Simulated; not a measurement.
# Nudged elastic band run: H₅NSi

Input:

```yaml
crystal:
  periodic: [false, false, false]
  atoms:
    - { symbol: Si, position_ang: [0.165641, 0.070241, 0.109525] }
    - { symbol: H, position_ang: [0.152343, 0.057447, 1.608278] }
    - { symbol: H, position_ang: [1.592218, 0.124436, -0.313743] }
    - { symbol: "N", position_ang: [-0.667594, 1.372516, -0.673853] }
    - { symbol: H, position_ang: [-1.676813, 1.403537, -0.616346] }
    - { symbol: H, position_ang: [-0.284151, 2.305693, -0.603991] }
    - { symbol: H, position_ang: [-0.458443, -1.204371, -0.341271] }
basis:
  gaussian: { orbitals: "6-31G*" }
hamiltonian:
  xc: pbe0
neb:
  order_check: false
  images: 9
  f_tol: 0.05
  max_iterations: 60
  final_atoms:
    - { symbol: Si, position_ang: [0.04382769, 0.22392826, -1.19151036] }
    - { symbol: H, position_ang: [1.33717206, -0.60127101, 1.82720241] }
    - { symbol: H, position_ang: [1.91779602, -0.31968071, 1.45596756] }
    - { symbol: "N", position_ang: [-1.00403756, 1.55587372, -0.90694148] }
    - { symbol: H, position_ang: [-1.85335661, 1.55062817, -0.35651573] }
    - { symbol: H, position_ang: [-0.81144808, 2.47143186, -1.29304812] }
    - { symbol: H, position_ang: [-0.80675252, -0.7514113, -0.36655527] }
  initial_path:
    images:
      - { positions_ang: [[0.165641, 0.070241, 0.109525], [0.152343, 0.057447, 1.608278], [1.592218, 0.124436, -0.313743], [-0.667594, 1.372516, -0.673853], [-1.676813, 1.403537, -0.616346], [-0.284151, 2.305693, -0.603991], [-0.458443, -1.204371, -0.341271]] }
      - { positions_ang: [[0.13265498, 0.05625232, 0.08771386], [0.32266822, 0.04657191, 1.55121206], [1.59074713, 0.0999661, -0.15164392], [-0.70590949, 1.39478898, -0.66019151], [-1.71746173, 1.40836828, -0.67011287], [-0.29521068, 2.3255113, -0.61900505], [-0.50428743, -1.2019599, -0.36937357]] }
      - { positions_ang: [[0.09966896, 0.04226364, 0.06590272], [0.49299345, 0.03569682, 1.49414613], [1.58927626, 0.0754962, 0.01045516], [-0.74422497, 1.41706196, -0.64653003], [-1.75811047, 1.41319957, -0.72387974], [-0.30627036, 2.34532961, -0.6340191], [-0.55013187, -1.19954879, -0.39747614]] }
      - { positions_ang: [[0.06668293, 0.02827496, 0.04409159], [0.66331867, 0.02482172, 1.43708019], [1.58780539, 0.0510263, 0.17255424], [-0.78254046, 1.43933495, -0.63286854], [-1.7987592, 1.41803085, -0.77764662], [-0.31733004, 2.36514791, -0.64903315], [-0.5959763, -1.19713769, -0.42557871]] }
      - { positions_ang: [[0.03369691, 0.01428629, 0.02228045], [0.8336439, 0.01394663, 1.38001426], [1.58633453, 0.0265564, 0.33465332], [-0.82085595, 1.46160793, -0.61920706], [-1.83940793, 1.42286213, -0.83141349], [-0.32838972, 2.38496621, -0.66404719], [-0.64182073, -1.19472659, -0.45368128]] }
      - { positions_ang: [[0.00071089, 0.00029761, 0.00046931], [1.00396912, 0.00307154, 1.32294832], [1.58486366, 0.0020865, 0.4967524], [-0.85917143, 1.48388091, -0.60554557], [-1.88005667, 1.42769342, -0.88518036], [-0.33944941, 2.40478452, -0.67906124], [-0.68766516, -1.19231549, -0.48178385]] }
      - { positions_ang: [[0.00933425, 0.04502374, -0.23792662], [1.07060971, -0.11779697, 1.42379914], [1.65145013, -0.06226695, 0.68859543], [-0.88814466, 1.49827947, -0.66582475], [-1.87471665, 1.45228037, -0.77944744], [-0.43384914, 2.41811398, -0.80185862], [-0.71148264, -1.10413465, -0.45873814]] }
      - { positions_ang: [[0.01795761, 0.08974987, -0.47632256], [1.1372503, -0.23866548, 1.52464996], [1.7180366, -0.12662039, 0.88043846], [-0.91711788, 1.51267803, -0.72610393], [-1.86937664, 1.47686732, -0.67371451], [-0.52824888, 2.43144345, -0.92465599], [-0.73530011, -1.01595381, -0.43569242]] }
      - { positions_ang: [[0.02658097, 0.134476, -0.71471849], [1.20389089, -0.35953399, 1.62550077], [1.78462308, -0.19097383, 1.07228149], [-0.94609111, 1.5270766, -0.78638311], [-1.86403663, 1.50145427, -0.56798159], [-0.62264861, 2.44477292, -1.04745337], [-0.75911758, -0.92777297, -0.4126467]] }
      - { positions_ang: [[0.03520433, 0.17920213, -0.95311443], [1.27053148, -0.4804025, 1.72635159], [1.85120955, -0.25532727, 1.26412452], [-0.97506434, 1.54147516, -0.8466623], [-1.85869662, 1.52604122, -0.46224866], [-0.71704835, 2.45810239, -1.17025074], [-0.78293505, -0.83959214, -0.38960099]] }
      - { positions_ang: [[0.04382769, 0.22392826, -1.19151036], [1.33717206, -0.60127101, 1.82720241], [1.91779602, -0.31968071, 1.45596756], [-1.00403756, 1.55587372, -0.90694148], [-1.85335661, 1.55062817, -0.35651573], [-0.81144808, 2.47143186, -1.29304812], [-0.80675252, -0.7514113, -0.36655527]] }
```

Run as:

```bash
$ dft run input.yaml --threads 1 --pin off --max-ram 2048MiB --backend cpu --events-out ev --progress --plain --runs-dir out
```

Output, in part (warnings, iteration lines, the closing report on the highest movable image, with atoms numbered from 0):

```
NEB end point (image 0): max|allowed force component| = 1.676e-2 eV/Å (the criterion of neb.relax_end_points is 1.000e-2)
NEB end point (image 10): max|allowed force component| = 2.344e-2 eV/Å (the criterion of neb.relax_end_points is 1.000e-2)
NEB iter   1: max|band force component| = 4.775e0 eV/Å  barrier→ = 4.7687 eV  barrier← = 3.0104 eV  Δτ_max = 0.2000 Å  (245 SCF iters)
NEB iter   2: max|band force component| = 2.805e0 eV/Å  barrier→ = 3.5188 eV  barrier← = 1.7605 eV  Δτ_max = 0.2000 Å  (221 SCF iters)
NEB iter   3: max|band force component| = 2.976e0 eV/Å  barrier→ = 3.1679 eV  barrier← = 1.4096 eV  Δτ_max = 0.2000 Å  (216 SCF iters)
NEB iter   4: max|band force component| = 1.692e0 eV/Å  barrier→ = 2.8893 eV  barrier← = 1.1310 eV  Δτ_max = 0.1904 Å  (219 SCF iters)
NEB iter   5: max|band force component| = 1.483e0 eV/Å  barrier→ = 2.6464 eV  barrier← = 0.8881 eV  Δτ_max = 0.2000 Å  (215 SCF iters)
NEB iter   6: max|band force component| = 4.888e0 eV/Å  barrier→ = 2.8891 eV  barrier← = 1.1308 eV  Δτ_max = 0.1012 Å  (223 SCF iters)
NEB iter   7: max|band force component| = 8.693e-1 eV/Å  barrier→ = 2.7937 eV  barrier← = 1.0354 eV  Δτ_max = 0.1988 Å  (219 SCF iters)
NEB iter   8: max|band force component| = 5.897e-1 eV/Å  barrier→ = 2.7265 eV  barrier← = 0.9682 eV  Δτ_max = 0.1967 Å  (207 SCF iters)
NEB iter   9: max|band force component| = 6.941e-1 eV/Å  barrier→ = 2.6951 eV  barrier← = 0.9367 eV  Δτ_max = 0.0998 Å  (215 SCF iters)
NEB iter  10: max|band force component| = 7.105e-1 eV/Å  barrier→ = 2.8228 eV  barrier← = 1.0645 eV  CI = image 5  Δτ_max = 0.2000 Å  (207 SCF iters)
NEB iter  11: max|band force component| = 8.850e-1 eV/Å  barrier→ = 2.8301 eV  barrier← = 1.0718 eV  CI = image 5  Δτ_max = 0.0915 Å  (220 SCF iters)
NEB iter  12: max|band force component| = 7.839e-1 eV/Å  barrier→ = 2.7562 eV  barrier← = 0.9979 eV  CI = image 5  Δτ_max = 0.0833 Å  (211 SCF iters)
NEB iter  13: max|band force component| = 2.411e-1 eV/Å  barrier→ = 2.7725 eV  barrier← = 1.0142 eV  CI = image 5  Δτ_max = 0.0805 Å  (204 SCF iters)
NEB iter  14: max|band force component| = 1.236e-1 eV/Å  barrier→ = 2.7673 eV  barrier← = 1.0090 eV  CI = image 5  Δτ_max = 0.0687 Å  (204 SCF iters)
NEB iter  15: max|band force component| = 1.574e-1 eV/Å  barrier→ = 2.7647 eV  barrier← = 1.0064 eV  CI = image 5  Δτ_max = 0.0287 Å  (201 SCF iters)
NEB iter  16: max|band force component| = 7.894e-2 eV/Å  barrier→ = 2.7634 eV  barrier← = 1.0051 eV  CI = image 5  Δτ_max = 0.0173 Å  (186 SCF iters)
NEB iter  17: max|band force component| = 4.638e-2 eV/Å  barrier→ = 2.7631 eV  barrier← = 1.0048 eV  CI = image 5  Δτ_max = 0.0000 Å  (384 SCF iters)
Total energy: -9440.78888184 eV, -346.9425922110 hartree
Atom 0 at     0.327011     0.087270    -0.502712 Å, force    -0.008308     0.010321    -0.009368 eV/Å
Atom 1 at     0.351345    -0.114312     1.174964 Å, force     0.006020     0.000168    -0.008580 eV/Å
Atom 2 at     1.329260     0.124781     0.663667 Å, force    -0.010200    -0.000434     0.008707 eV/Å
Atom 3 at    -0.756745     1.420063    -0.625153 Å, force     0.039172    -0.020852     0.016228 eV/Å
Atom 4 at    -1.563170     1.570540    -0.039116 Å, force    -0.006912     0.007121    -0.003659 eV/Å
Atom 5 at    -0.473414     2.249832    -1.121807 Å, force    -0.017501     0.007393    -0.006353 eV/Å
Atom 6 at    -0.391085    -1.208675    -0.381244 Å, force    -0.002273    -0.003717     0.003025 eV/Å
Dipole moment:    -0.147245     0.272623     0.134281 e Å
```

The run converged. Beside the main top the profile has a ripple of under 15 meV (maxima at images 1, 5), which may be a very shallow well or noise. Neighbouring images differ by up to 1.4 eV, so the band resolves the path poorly. A vibrational analysis at the climbing image gives one clearly imaginary mode, 1261i cm⁻¹: a first-order saddle point. The orbitals stay closed-shell, which can raise the energy where a bond breaks towards radicals; this wasn't checked here.

Final band (atoms are numbered from 1 in the order of the input):

```csv
image,path coordinate (Å),energy (eV),Si1–H2 (Å),Si1–H3 (Å),H2–H3 (Å)
0,0.00,0.00,1.50,1.49,2.40
1,0.55,0.02,1.50,1.49,2.42
2,1.09,0.01,1.49,1.49,2.45
3,1.64,0.15,1.48,1.48,2.24
4,2.19,1.39,1.49,1.46,1.68
5,2.74,2.76,1.69,1.54,1.13
6,3.22,2.12,2.07,1.91,0.78
7,3.71,1.86,2.53,2.40,0.75
8,4.20,1.78,2.93,2.85,0.75
9,4.68,1.76,3.24,3.17,0.74
10,5.17,1.76,3.39,3.29,0.74
```

Run time: 2.9 min on 1 thread of Arm Neoverse V1, with other jobs on the host, peak memory 0.096 GiB.
